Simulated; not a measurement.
Saddle point of C₂H₂F₄, closed shell (C₂H₂F₄ (FC(F)C(F)F) → C₂HF₃ (FC=C(F)F) + HF; bonds formed: F1–H8; bonds broken: F1–C2, C5–H8), PBE0-D4/def2-TZVP structure:

F1  (-1.623, -0.481, 0.562)
C2  (0.118, -0.654, -0.312)
H3  (-0.388, -0.944, -1.225)
F4  (0.623, -1.603, 0.396)
C5  (0.374, 0.698, 0.049)
F6  (1.386, 0.929, 0.887)
F7  (0.364, 1.587, -0.953)
H8  (-0.854, 0.470, 0.597)
(Å)

Energies are electronic, without zero-point energy. Barriers and step energies count from the start structure reached by relaxing down the imaginary mode; all methods use the PBE0-D4 structures, on which another method's saddle can fall below an end. Basis: def2-TZVPP, with def2-QZVPP for the basis limit; cores frozen in the correlated methods. B3LYP uses VWN-RPA correlation. Extrapolation: Hartree–Fock as exp(−7.88 √X), correlation as X^−2.97.

```
      method  barrier (kcal/mol)  step energy (kcal/mol)
       SPW92               70.61                   30.26
      PBE-D4               71.43                   25.38
     BLYP-D4                   ?                   23.17
   r2SCAN-D4                   ?                   29.50
      B97M-V               82.20                   28.97
     PBE0-D4               81.85                   29.40
    B3LYP-D4               79.72                   26.86
  r2SCAN0-D4               85.85                   31.83
    BHLYP-D4               90.85                   32.03
CAM-B3LYP-D4               83.63                   30.50
     wB97X-V               85.76                   32.73
     wB97M-V               83.34                   30.06
      B2PLYP               83.08                   28.32
    PBE-QIDH               88.59                   31.95
  RPA on PBE                   ?                   30.09
          HF              104.38                   34.97
         MP2               88.03                   29.10
        CCSD               91.92                   30.57
     CCSD(T)               87.59                   29.37
```

(1) Fill in the withheld barriers. (To be estimated.)

The T1 diagnostic stays at or below 0.020.

Answers

(1) Computed: BLYP-D4 71.17; RPA on PBE 84.39; r2SCAN-D4 78.48 kcal/mol. Each is the energy of the saddle less that of the start structure, by the same method.

For comparison, the barrier by CCSD(T) at an estimated basis limit (MP2 extrapolated from triple and quadruple zeta, plus CCSD(T) − MP2 in triple zeta) is 86.49 kcal/mol.

For scale, one of the runs: CCSD(T)/def2-TZVPP, 214 basis functions, launched by `dft run in.yaml --threads 4 --pin off --events-out ev --progress --plain --max-ram 9574MiB`. Time: 2.8 min of wall clock on 4 CPU threads of an Arm Neoverse V1; the host was shared. Peak host memory: 3.7 GiB.
